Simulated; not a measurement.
A set of related cells and their volume per atom.

Cell A: BN (P6₃mc), 12 atoms in the cell; this is a cell whose start was taken from, or built on, an entry of a structure database, and that this text hasn't matched to a measured one, k-point mesh 18×18×4 on the run's own vectors.
```xyz
12
Lattice="2.5601 0.0000 0.0000 -1.2801 2.2171 0.0000 0.0000 0.0000 12.5942" Properties=species:S:1:pos:R:3 pbc="T T T"
B      0.0000     0.0000    -0.0035
N      0.0000     0.0000     1.5790
B      0.0000     1.4781     2.1045
N      0.0000     1.4781     3.6738
B      1.2801     0.7390     4.1966
N      1.2801     0.7390     5.7666
B      0.0000     0.0000     6.2936
N      0.0000     0.0000     7.8761
B      1.2801     0.7390     8.4015
N      1.2801     0.7390     9.9709
B      0.0000     1.4781    10.4937
N      0.0000     1.4781    12.0636
```

Cell B: BN (P6₃mc), 24 atoms in the cell; this is a cell whose start was taken from, or built on, an entry of a structure database, and that this text hasn't matched to a measured one, k-point mesh 15×15×2 on the run's own vectors.
```yaml
crystal:
  lattice:
    - [2.56159, 0.00000, 0.00000]
    - [-1.28080, 2.21840, 0.00000]
    - [0.00000, 0.00000, 25.15050]
  atoms:
    - { symbol: B, position: [0.00000, 0.00000, 0.99983] }
    - { symbol: N, position: [0.00000, 0.00000, 0.06274] }
    - { symbol: B, position: [0.33333, 0.66667, 0.08363] }
    - { symbol: N, position: [0.33333, 0.66667, 0.14601] }
    - { symbol: B, position: [0.66667, 0.33333, 0.16682] }
    - { symbol: N, position: [0.66667, 0.33333, 0.22924] }
    - { symbol: B, position: [0.00000, 0.00000, 0.25003] }
    - { symbol: N, position: [0.00000, 0.00000, 0.31245] }
    - { symbol: B, position: [0.33333, 0.66667, 0.33325] }
    - { symbol: N, position: [0.33333, 0.66667, 0.39567] }
    - { symbol: B, position: [0.66667, 0.33333, 0.41646] }
    - { symbol: N, position: [0.66667, 0.33333, 0.47887] }
    - { symbol: B, position: [0.00000, 0.00000, 0.49983] }
    - { symbol: N, position: [0.00000, 0.00000, 0.56274] }
    - { symbol: B, position: [0.66667, 0.33333, 0.58363] }
    - { symbol: N, position: [0.66667, 0.33333, 0.64601] }
    - { symbol: B, position: [0.33333, 0.66667, 0.66682] }
    - { symbol: N, position: [0.33333, 0.66667, 0.72924] }
    - { symbol: B, position: [0.00000, 0.00000, 0.75003] }
    - { symbol: N, position: [0.00000, 0.00000, 0.81245] }
    - { symbol: B, position: [0.66667, 0.33333, 0.83325] }
    - { symbol: N, position: [0.66667, 0.33333, 0.89567] }
    - { symbol: B, position: [0.33333, 0.66667, 0.91646] }
    - { symbol: N, position: [0.33333, 0.66667, 0.97887] }
```

Plane-wave PAW calculations with the program, its default PAW set. Each column's cells are at rest at that level. The structures are the rest points that the relaxations reached, not proven lowest. Larger cells are relaxed from a start prepared with the learned potential CHGNet, on a coarser mesh till forces fall under 0.03 eV/Å, which some starts already meet. The meshes named are those of the closing points.

Values (Å³):

| cell | PBE | r2SCAN (own geometry) |
|---|---|---|
| A | 5.96 | 5.88 |
| B | 5.96 | 5.88 |

With PBE the two cells have the same volume per atom to the two decimals shown. The same holds with r2SCAN (own geometry).
